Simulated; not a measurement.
Job for the program: R-wB97M-V/def2-TZVPPD on NH3 (SMILES N) with ghost functions, monomers drawn apart or pushed together. Files ending in .json are basis or fitting sets from the Basis Set Exchange.

Input:
```yaml
crystal:
  periodic: [false, false, false]
  atoms:
    - {symbol: N, position_ang: [0.08141715, -0.08459136, 0.02662002]}
    - {symbol: H, position_ang: [0.71660553, 0.69713029, -0.08731696]}
    - {symbol: H, position_ang: [0.50144824, -0.88624045, -0.42973354]}
    - {symbol: H, position_ang: [-0.76990162, 0.13822243, -0.47619660]}
basis:
  gaussian:
    orbitals: def2-TZVPPD.json
    ghost_atoms:
      - {symbol: O, position_ang: [1.19614131, 1.01917866, 2.49064518]}
      - {symbol: C, position_ang: [0.41951209, 0.23729025, 2.83842818]}
      - {symbol: S, position_ang: [-0.61977561, -0.80919854, 3.35122158]}
hamiltonian:
  xc: {name: wB97M-V}
scf: {lower_state_search: off}
```

Output:

```
WARN dft: RAYON_NUM_THREADS=2 ignored (pool sized by the plan → 2); use --threads N
Functional definition: wB97M-V
these checks for a lower state are left out or cut short: stability, starts, cluster_reference, orbital_swaps, neighbouring_geometries, increment
integrals: 0.16 GiB planned
1009 factors; their error is unknown
integrals: 0.20 GiB planned
269 factors; integrals over basis functions are off by at most 3.4e-5 eV
mean field: 1.19 GiB planned
mean field evaluation 1: about -1535.2565 eV, gradient 4.5e1 eV
mean field evaluation 2: about -1535.4978 eV, gradient 4.2e1 eV
mean field evaluation 4: about -1538.8946 eV, gradient 2.4e-1 eV
mean field evaluation 8: about -1538.8922 eV, gradient 2.4e-2 eV
mean field evaluation 16: about -1538.8922 eV, gradient 3.1e-6 eV
mean field -1538.89223039 eV, -56.5532463682 hartree, gradient 3.1e-6 eV, S^2 0.000000; 0 other end points of the search recorded, 0 dependent functions left out
reference -1538.89228148 eV, -56.5532482458 hartree; 5, 5 occupied and 211, 211 virtual orbitals, 1009 factors
Total energy: -1538.89228148 eV, -56.5532482458 hartree
Checks for a lower state left out: stability, starts, cluster_reference, orbital_swaps, neighbouring_geometries, increment
```

The calculation finished and met its thresholds.

Cost: very roughly 7 core-seconds.
